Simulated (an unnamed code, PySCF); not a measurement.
This PySCF input computes a CCSD(T)/cc-pVDZ energy:

```python
from pyscf import gto, scf, mp, cc as ccmod

mol = gto.M(
    atom='''
    C    -0.00000000   -0.00000000   -0.62581265
    N     0.00000000    0.00000000    0.53641084
    ''',
    basis='cc-pvdz',
    charge=0,
    spin=1,
    symmetry='C2v',
    verbose=4,
)

mf = scf.UHF(mol)
mf.conv_tol = 1e-10
mf.max_cycle = 100
mf.kernel()
mp2 = mp.MP2(mf, frozen=2).run()
cc = ccmod.CCSD(mf, frozen=2)
cc.max_cycle = 100
cc.kernel()
et = cc.ccsd_t()
print(f'E(CCSD(T)) = {cc.e_tot + et:.9f}')
```

Problem. Write an input for the same energy in the unnamed code and say what it gives.

Solution. 
Unnamed-code input:
```yaml
crystal:
  periodic: [false, false, false]
  atoms:
    - {symbol: C, position_ang: [-0.00000000, -0.00000000, -0.62581265]}
    - {symbol: N, position_ang: [0.00000000, 0.00000000, 0.53641084]}
basis:
  gaussian:
    orbitals: cc-pVDZ
magnetization: {spin_polarized: true, initial_magnetization: 1}
correlation: {method: ccsd_t, electrons: outside_noble_gas}
```
It gives -92.48814 Eh, and PySCF -92.48814 Eh, a difference of 0.00 mEh.
